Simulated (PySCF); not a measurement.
Species: C₅H₁₁P.
Numbering: `[CH2:1]=[CH:2][CH2:3][PH:4][CH2:5][CH3:6]` (hydrogens: H7, H8 on C1; H9 on C2; H10, H11 on C3; H12 on P4; H13, H14 on C5; H15, H16, H17 on C6)

Geometry (PBE0-D3(BJ)/def2-SVP, Å), atoms numbered from 1 in this order:
```xyz
17
C5H11P angstrom
C      3.3235   -0.3298   -0.7764
C      2.5038   -0.3334    0.2767
C      1.0802   -0.7807    0.2569
P     -0.0811    0.6648    0.5217
C     -1.7070   -0.1659    0.1519
C     -2.8486    0.8335    0.0302
H      4.3511    0.0328   -0.6919
H      2.9979   -0.6902   -1.7581
H      2.8738    0.0468    1.2373
H      0.8882   -1.4758    1.0931
H      0.8417   -1.3095   -0.6799
H      0.1130    1.2580   -0.7656
H     -1.8974   -0.8581    0.9901
H     -1.6269   -0.7844   -0.7575
H     -2.9672    1.4229    0.9527
H     -2.6761    1.5429   -0.7950
H     -3.8041    0.3235   -0.1681
```

All values: PBE0/pcSseg-1 (PySCF, non-relativistic), on one gas-phase PBE0-D3(BJ)/def2-SVP geometry that isn't relaxed in the solvent. The solvent is an IEF-PCM continuum (cavity from Bondi-type radii × 1.2). Specific hydrogen bonds and non-electrostatic terms are outside this model.

```json
{"run": "gas", "E − E(gas) (kJ/mol)": "0.00", "HOMO (eV)": "-6.75", "HOMO–LUMO gap (eV)": "6.92", "dipole (D)": "1.35"}
{"run": "P", "E − E(gas) (kJ/mol)": "-13.48", "HOMO (eV)": "-6.83", "HOMO–LUMO gap (eV)": "7.01", "dipole (D)": "1.92"}
{"run": "Q", "E − E(gas) (kJ/mol)": "-9.52", "HOMO (eV)": "-6.79", "HOMO–LUMO gap (eV)": "6.99", "dipole (D)": "1.73"}
```

Q: The runs were made in acetonitrile and chloroform. Which run belongs to which solvent?

A: P = acetonitrile, Q = chloroform. The dielectric constants are 4.711 (chloroform), 35.69 (acetonitrile), and the energy falls further as ε rises. In this model the ground state sees the solvent through ε alone.

Q: How constant is the ratio of the lowering to (ε − 1)/(2ε + 1)?

A: 
| solvent | (ε − 1)/(2ε + 1) | E − E(gas) (kJ/mol) | ratio (kJ/mol) | polarisation term (kJ/mol) |
| --- | --- | --- | --- | --- |
| chloroform | 0.356 | -9.52 | -26.7 | -10.43 |
| acetonitrile | 0.479 | -13.48 | -28.1 | -15.41 |

The ratio changes by +5.1 % in size from chloroform to acetonitrile. The polarisation term is half the interaction of the solute with the induced surface charges.

Timing: 3 timed runs behind this (PBE0/pcSseg-1 NMR shielding; inputs of 17 atoms) took 9.2 to 13 s of wall time each, on one thread of AMD EPYC 9R45. The hosts were shared, so the times are rough.
